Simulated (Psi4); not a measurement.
# DSD-PBEP86/cc-pVDZ (density fitting for correlation) run of C3H7F (2-fluoropropane)

Aim: the energy change on altering one bond length of C3H7F (2-fluoropropane) at DSD-PBEP86/cc-pVDZ (density fitting for correlation), from 2 runs. 

Program for the calculation: Psi4 1.11.

3 further runs of the same task are left out: 1 that didn't finish, 2 set aside as unsound or not needed.

## Step 1: The molecule

The species is C3H7F (11 atoms), meant as a singlet with charge 0. As SMILES, `CC(C)F`. The shape is that of a PBE0-D4/def2-TZVP optimisation.

Bond lengths: C1–C2 1.508 Å, C2–C3 1.508 Å, C2–F4 1.396 Å, C1–H5 1.091 Å, C1–H6 1.092 Å, C1–H7 1.092 Å, C2–H8 1.096 Å, C3–H9 1.092 Å, C3–H10 1.091 Å, C3–H11 1.092 Å. Some angles: C1–C2–C3 113.9°, C1–C2–F4 108.3°, C3–C2–F4 108.3°, C1–C2–H8 110.1°, C3–C2–H8 110.1°, F4–C2–H8 105.9°, C2–C1–H5 110.6°, C2–C1–H6 110.3°, C2–C1–H7 110.4°, C2–C3–H9 110.4°.

## Step 2: A single-point energy at DSD-PBEP86/cc-pVDZ (density fitting for correlation)

Contents of c3h7f.xyz:

```xyz
11
C3H7F
C     -0.234500     1.045100    -0.703000
C     -0.479600    -0.306600    -0.081300
C      0.626400    -0.766200     0.834700
F     -0.614100    -1.242400    -1.108400
H     -1.041900     1.303400    -1.390000
H     -0.180600     1.814100     0.071000
H      0.707700     1.043900    -1.256000
H     -1.436600    -0.307200     0.453700
H      1.578500    -0.788700     0.299400
H      0.417300    -1.766700     1.216600
H      0.722800    -0.085600     1.683800
```

Contents of job.py:

```python
import psi4

psi4.set_memory('1600 MB')
psi4.set_num_threads(1)
psi4.core.set_output_file('run.log', False)

with open('c3h7f.xyz') as f:
    atoms = ''.join(f.readlines()[2:])
m = psi4.geometry('0 1\n' + atoms + 'symmetry c1\nno_reorient\nno_com')

psi4.set_options({
    'basis': 'cc-pVDZ',
    'puream': True,
    'e_convergence': 1e-09,
    'd_convergence': 1e-08,
    'scf_type': 'pk',
    'dft_radial_points': 99,
    'dft_spherical_points': 590,
    'num_frozen_docc': 4,
})

E, wfn = psi4.energy('dsd-pbep86', molecule=m, return_wfn=True)
print(f'total energy {E:.8f} hartree = {E * 27.211386:.5f} eV')
for k, v in sorted(psi4.core.scalar_variables().items()):
    print(f'{k:45s} {v:18.10f}')
```

Started as:

```sh
$ python job.py
```

run.log:

```text
[...]
  Running in c1 symmetry.
[...]
  Nuclear repulsion =  133.058599214639941
[...]
  Multiplicity = 1
[...]
  Nalpha       = 17
  Nbeta        = 17
[...]
    Number of basis functions: 91
[...]
   @RKS iter   1:  -217.49864769021647   -4.91899e-01   5.27077e-03 DIIS/ADIIS
[...]
   @RKS iter  11:  -217.62612724517976   -1.30740e-12   1.70411e-09 DIIS
[...]
    Orbital Energies [Eh]
    ---------------------
    Doubly Occupied:
       1A    -25.702208     2A    -10.937380     3A    -10.858434
       4A    -10.858414     5A     -1.439693     6A     -0.975882
       7A     -0.869353     8A     -0.745767     9A     -0.632821
      10A     -0.590918    11A     -0.588705    12A     -0.522921
      13A     -0.501048    14A     -0.496545    15A     -0.482134
      16A     -0.434367    17A     -0.427657
[...]
  @RKS Final Energy:  -217.62612724517976
   => Energetics <=
    Nuclear Repulsion Energy =            133.0585992146399406
    One-Electron Energy =                -561.2512997723607668
    Two-Electron Energy =                 218.9470896143226923
    DFT Exchange-Correlation Energy =      -8.3805163017815829
    Empirical Dispersion Energy =           0.0000000000000000
    VV10 Nonlocal Energy =                  0.0000000000000000
    Total Energy =                       -217.6261272451797595
[...]
 Multipole Moments:
 ------------------------------------------------------------------------------------
     Multipole            Electronic (a.u.)      Nuclear  (a.u.)        Total (a.u.)
 ------------------------------------------------------------------------------------
 L = 1.  Multiply by 2.5417464519 to convert [e a0] to [Debye]
 Dipole X            :         10.1058656           -9.9889033            0.1169623
 Dipole Y            :         19.6814911          -19.1516184            0.5298727
 Dipole Z            :         16.8003797          -16.2416291            0.5587505
 Magnitude           :                                                    0.7788758
[...]
```

On the terminal:

```text
total energy -217.95249708 hartree = -5930.78953 eV
CURRENT ENERGY                                   -217.9524970777
CURRENT REFERENCE ENERGY                         -217.6261272452
DD SOLVATION ENERGY                                 0.0000000000
DFT FUNCTIONAL TOTAL ENERGY                      -217.6261272452
DFT TOTAL ENERGY                                 -217.9524970777
DFT VV10 ENERGY                                     0.0000000000
DFT XC ENERGY                                      -8.3805163018
DOUBLE-HYBRID CORRECTION ENERGY                    -0.3263698325
DSD-PBEP86 DOUBLE-HYBRID CORRECTION ENERGY         -0.3263698325
DSD-PBEP86 TOTAL ENERGY                          -217.9524970777
GRID ELECTRONS ALPHA                               16.9999996964
GRID ELECTRONS BETA                                16.9999996964
GRID ELECTRONS TOTAL                               33.9999993928
NUCLEAR REPULSION ENERGY                          133.0585992146
ONE-ELECTRON ENERGY                              -561.2512997724
PCM POLARIZATION ENERGY                             0.0000000000
PE ENERGY                                           0.0000000000
SCF ITERATION ENERGY                             -217.6261272452
SCF ITERATIONS                                     11.0000000000
SCF TOTAL ENERGY                                 -217.6261272452
TWO-ELECTRON ENERGY                               218.9470896143
XC GRID RADIAL POINTS                              99.0000000000
XC GRID SPHERICAL POINTS                          590.0000000000
XC GRID TOTAL POINTS                           603732.0000000000
```

It took 26 s on 1 thread of AMD EPYC 7R43 (Zen 3), shared host; peak memory 0.88 GiB.

## Step 3: The distorted shape

Contents of c3h7f.json:

```json
{
 "schema_name": "qcschema_input",
 "schema_version": 1,
 "molecule": {
  "schema_name": "qcschema_molecule",
  "schema_version": 2,
  "symbols": ["C", "C", "C", "F", "H", "H", "H", "H", "H", "H", "H"],
  "geometry": [-0.71026112, 1.97529292, -1.17169823, -1.173433, -0.57904988, 0.0031445, 0.9166041, -1.44756801, 1.73413363, -1.42760116, -2.34745559, -1.9377932, -2.236026, 2.46340918, -2.46994008, -0.60840488, 3.42849231, 0.29094979, 1.33735918, 1.9726851, -2.37349601, -2.9819009, -0.58018371, 1.01414798, 2.71581234, -1.49008684, 0.72256324, 0.52146237, -3.33823899, 2.45582004, 1.0987737, -0.16142041, 3.33870009],
  "molecular_charge": 0,
  "molecular_multiplicity": 1,
  "fix_symmetry": "c1",
  "fix_com": true,
  "fix_orientation": true
 },
 "driver": "energy",
 "model": {
  "method": "dsd-pbep86",
  "basis": "cc-pVDZ"
 },
 "keywords": {
  "reference": "rks",
  "puream": true,
  "e_convergence": 1e-09,
  "d_convergence": 1e-08,
  "scf_type": "pk",
  "dft_radial_points": 99,
  "dft_spherical_points": 590,
  "num_frozen_docc": 4
 }
}
```

Started as:

```sh
$ psi4 --qcschema c3h7f.json -n 1 --memory 1600MB
```

stdout:

```text
[...]
  Running in c1 symmetry.
[...]
  Nuclear repulsion =  132.459215818418869
[...]
  Multiplicity = 1
[...]
  Nalpha       = 17
  Nbeta        = 17
[...]
    Number of basis functions: 91
[...]
   @RKS iter   1:  -217.48686393912948   -5.55925e-01   5.19020e-03 DIIS/ADIIS
[...]
   @RKS iter  11:  -217.61352903452703   -1.98952e-12   5.72894e-09 DIIS
[...]
    Orbital Energies [Eh]
    ---------------------
    Doubly Occupied:
       1A    -25.702823     2A    -10.939541     3A    -10.875347
       4A    -10.858740     5A     -1.440274     6A     -0.974336
       7A     -0.864301     8A     -0.741728     9A     -0.632377
      10A     -0.590930    11A     -0.588997    12A     -0.521677
      13A     -0.498259    14A     -0.483513    15A     -0.478983
      16A     -0.435832    17A     -0.423296
[...]
  @RKS Final Energy:  -217.61352903452703
   => Energetics <=
    Nuclear Repulsion Energy =            132.4592158184188690
    One-Electron Energy =                -560.0644853149085520
    Two-Electron Energy =                 218.3570207893684199
    DFT Exchange-Correlation Energy =      -8.3652803274057952
    Empirical Dispersion Energy =           0.0000000000000000
    VV10 Nonlocal Energy =                  0.0000000000000000
    Total Energy =                       -217.6135290345270334
[...]
 Multipole Moments:
 ------------------------------------------------------------------------------------
     Multipole            Electronic (a.u.)      Nuclear  (a.u.)        Total (a.u.)
 ------------------------------------------------------------------------------------
 L = 1.  Multiply by 2.5417464519 to convert [e a0] to [Debye]
 Dipole X            :         18.8777885          -18.8038747            0.0739137
 Dipole Y            :         19.6601008          -19.1403935            0.5197073
 Dipole Z            :         11.6559188          -11.0679144            0.5880045
 Magnitude           :                                                    0.7882310
[...]
```

The result, in JSON:

```text
{
 "driver": "energy",
 "model": {
  "method": "dsd-pbep86",
  "basis": "cc-pVDZ"
 },
 "success": true,
 "return_result": -217.94134635436149,
 "properties": {
  "calcinfo_nbasis": 91,
  "calcinfo_nmo": 91,
  "calcinfo_nalpha": 17,
  "calcinfo_nbeta": 17,
  "calcinfo_natom": 11,
  "nuclear_repulsion_energy": 132.45921581841887,
  "return_energy": -217.94134635436149,
  "scf_one_electron_energy": -560.0644853149086,
  "scf_two_electron_energy": 218.35702078936842,
  "scf_xc_energy": -8.365280327405795,
  "scf_dipole_moment": [0.07391374562561737, 0.5197073144119493, 0.5880044647962208],
  "scf_total_energy": -217.61352903452703,
  "scf_iterations": 11
 }
}
```

Run time: 26 s. Hardware: 1 thread of AMD EPYC 7R43 (Zen 3), shared host; peak memory 0.89 GiB.

## Step 4: Summary of results

At DSD-PBEP86/cc-pVDZ (density fitting for correlation), 4 core orbitals frozen:

| quantity | value |
| --- | --- |
| first shape: total energy | -217.95250 Eh |
| first shape: HOMO energy (SCF part's orbitals) | -11.64 eV |
| first shape: LUMO energy (SCF part's orbitals) | 3.70 eV |
| first shape: HOMO–LUMO gap (SCF part's orbitals) | 15.34 eV |
| distorted shape: total energy | -217.94135 Eh |
| distorted shape: HOMO energy (SCF part's orbitals) | -11.52 eV |
| distorted shape: LUMO energy (SCF part's orbitals) | 3.64 eV |
| distorted shape: HOMO–LUMO gap (SCF part's orbitals) | 15.16 eV |
| energy change with the C1–H7 bond stretched from 1.092 to 1.256 Å | 0.303 eV |

What this shows: With the C1–H7 bond stretched from 1.092 to 1.256 Å the energy rises by 0.30 eV (29.3 kJ/mol). The first shape isn't relaxed at this level, so the change isn't measured from a minimum.
